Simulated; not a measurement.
Geometry (Å), basis def2-TZVP:
```xyz
2

Be     0.00000     0.00000    -0.26948
H      0.00000     0.00000     1.07794
```

Output of a run of the program:

```
Functional definition: SVWN5
integrals: 0.00 GiB planned
185 factors; their error is unknown
mean field: 0.05 GiB planned
mean field evaluation 1: about -408.0861 eV, gradient 8.2e0 eV
mean field evaluation 2: about -408.3383 eV, gradient 5.5e0 eV
mean field evaluation 4: about -408.6712 eV, gradient 8.2e-2 eV
mean field evaluation 8: about -408.6667 eV, gradient 1.6e-3 eV
mean field -408.66674425 eV, -15.0182258468 hartree, gradient 3.0e-5 eV, S^2 0.750272; 0 other end points of the search recorded, 0 dependent functions left out
the calculation of the forces begins
reference -408.66677863 eV, -15.0182271102 hartree; 3, 2 occupied and 22, 23 virtual orbitals, 185 factors
relax step   1: F+E_penalty+E_count = -408.66674425 eV  Δ(F+E_penalty+E_count) = +0.000e0 eV  max|allowed force component| = 2.848e-1 eV/Å  Δτ_max = 0.0000 Å  (20 SCF iters, accepted)
these checks for a lower state are left out or cut short: starts, cluster_reference, orbital_swaps, neighbouring_geometries, increment
integrals: 0.00 GiB planned
185 factors; their error is unknown
mean field: 0.05 GiB planned
mean field evaluation 16: about -408.6695 eV, gradient 2.2e-5 eV
mean field -408.66945997 eV, -15.0183256479 hartree, gradient 1.2e-5 eV, S^2 0.750286; 0 other end points of the search recorded, 0 dependent functions left out
the calculation of the forces begins
reference -408.66949429 eV, -15.0183269089 hartree; 3, 2 occupied and 22, 23 virtual orbitals, 185 factors
relax step   2: F+E_penalty+E_count = -408.66945997 eV  Δ(F+E_penalty+E_count) = -2.716e-3 eV  max|allowed force component| = 8.576e-2 eV/Å  Δτ_max = 0.0074 Å  (26 SCF iters, accepted)
these checks for a lower state are left out or cut short: starts, cluster_reference, orbital_swaps, neighbouring_geometries, increment
integrals: 0.00 GiB planned
185 factors; their error is unknown
mean field: 0.05 GiB planned
mean field -408.66974355 eV, -15.0183360693 hartree, gradient 6.6e-5 eV, S^2 0.750293; 0 other end points of the search recorded, 0 dependent functions left out
the calculation of the forces begins
reference -408.66977784 eV, -15.0183373293 hartree; 3, 2 occupied and 22, 23 virtual orbitals, 185 factors
relax step   3: F+E_penalty+E_count = -408.66974355 eV  Δ(F+E_penalty+E_count) = -2.836e-4 eV  max|allowed force component| = 1.384e-3 eV/Å  Δτ_max = 0.0033 Å  (17 SCF iters, accepted)
integrals: 0.00 GiB planned
185 factors; their error is unknown
mean field: 0.05 GiB planned
mean field evaluation 32: about -408.6697 eV, gradient 9.4e-2 eV
mean field -408.66974355 eV, -15.0183360693 hartree, gradient 6.6e-5 eV, S^2 0.750293; 1 other end points of the search recorded, 0 dependent functions left out
the calculation of the forces begins
reference -408.66977784 eV, -15.0183373293 hartree; 3, 2 occupied and 22, 23 virtual orbitals, 185 factors
Total energy: -408.66977784 eV, -15.0183373293 hartree
Atom 0 at     0.000000    -0.000000    -0.280122 Å, force    -0.000000    -0.000000    -0.001384 eV/Å
Atom 1 at    -0.000000     0.000000     1.088574 Å, force     0.000000     0.000000     0.001384 eV/Å
Dipole moment:    -0.000000     0.000000    -0.037724 e Å
```

Write an input that produces this run.

One answer among several that fit: 
Input:
```yaml
crystal:
  periodic: [false, false, false]
  atoms:
    - {symbol: Be, position_ang: [-0.00000000, -0.00000000, -0.26948411]}
    - {symbol: H, position_ang: [0.00000000, 0.00000000, 1.07793645]}
basis:
  gaussian:
    orbitals: def2-TZVP
hamiltonian:
  xc: {name: SVWN5}
magnetization: {spin_polarized: true, initial_magnetization: 1}
relax: {f_tol: 0.003, max_steps: 100}
```
